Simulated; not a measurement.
Input (B3LYP/def2-TZVPD):

Input:
```yaml
crystal:
  periodic: [false, false, false]
  atoms:
    - {symbol: C, position_ang: [0.00789295, 0.76166946, -0.01439154]}
    - {symbol: C, position_ang: [-0.00789295, -0.76166946, 0.01439154]}
    - {symbol: O, position_ang: [1.03758682, 1.37942623, -0.02599294]}
    - {symbol: H, position_ang: [-0.99194739, 1.23600258, -0.02342361]}
    - {symbol: O, position_ang: [-1.03758682, -1.37942623, 0.02599294]}
    - {symbol: H, position_ang: [0.99194739, -1.23600258, 0.02342361]}
basis:
  gaussian:
    orbitals: def2-TZVPD
hamiltonian:
  xc: {name: B3LYP}
magnetization: {spin_polarized: true, initial_magnetization: 2}
```

End of the output:

```
WARN dft: RAYON_NUM_THREADS=4 ignored (pool sized by the plan → 4); use --threads N
Functional definition: B3LYP
integrals: 0.06 GiB planned
818 factors; their error is unknown
mean field: 0.84 GiB planned
mean field evaluation 1: about -6195.7159 eV, gradient 3.5e1 eV
mean field evaluation 2: about -6191.7044 eV, gradient 4.9e1 eV
mean field evaluation 4: about -6199.9698 eV, gradient 1.7e0 eV
mean field evaluation 8: about -6199.9865 eV, gradient 2.6e-2 eV
mean field evaluation 16: about -6199.9942 eV, gradient 3.0e-4 eV
mean field -6199.99419036 eV, -227.8455839886 hartree, gradient 1.5e-5 eV, S^2 2.010984; 1 other end points of the search recorded, 0 dependent functions left out
reference -6199.99444677 eV, -227.8455934116 hartree; 16, 14 occupied and 156, 158 virtual orbitals, 818 factors
Total energy: -6199.99444677 eV, -227.8455934116 hartree
```
